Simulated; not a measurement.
Input file for the program: R-PBE0/def2-TZVPPD on H2O (SMILES O). Files ending in .json are basis or fitting sets from the Basis Set Exchange.

Input:
```yaml
crystal:
  periodic: [false, false, false]
  atoms:
    - {symbol: O, position_ang: [0.14541781, 0.25791158, 0.11241167]}
    - {symbol: H, position_ang: [-0.43692279, 0.42195430, 0.86624213]}
    - {symbol: H, position_ang: [-0.41687628, -0.13738397, -0.56120688]}
basis:
  gaussian:
    orbitals: def2-TZVPPD.json
hamiltonian:
  xc: {name: PBE0}
scf: {lower_state_search: off}
```

The log:

```
WARN dft: RAYON_NUM_THREADS=2 ignored (pool sized by the plan → 2); use --threads N
Functional definition: PBE0
these checks for a lower state are left out or cut short: stability, starts, cluster_reference, orbital_swaps, neighbouring_geometries, increment
integrals: 0.01 GiB planned
302 factors; their error is unknown
mean field: 0.12 GiB planned
mean field evaluation 1: about -2074.4781 eV, gradient 5.0e1 eV
mean field evaluation 2: about -2067.1928 eV, gradient 8.1e1 eV
mean field evaluation 4: about -2078.4870 eV, gradient 2.7e-1 eV
mean field evaluation 8: about -2078.4938 eV, gradient 2.1e-3 eV
mean field -2078.49382049 eV, -76.3832390493 hartree, gradient 1.6e-6 eV, S^2 0.000000; 0 other end points of the search recorded, 0 dependent functions left out
reference -2078.49385005 eV, -76.3832401355 hartree; 5, 5 occupied and 69, 69 virtual orbitals, 302 factors
Total energy: -2078.49385005 eV, -76.3832401355 hartree
Checks for a lower state left out: stability, starts, cluster_reference, orbital_swaps, neighbouring_geometries, increment
```

The calculation finished and met its thresholds.

Cost: roughly 0.4 core-seconds.
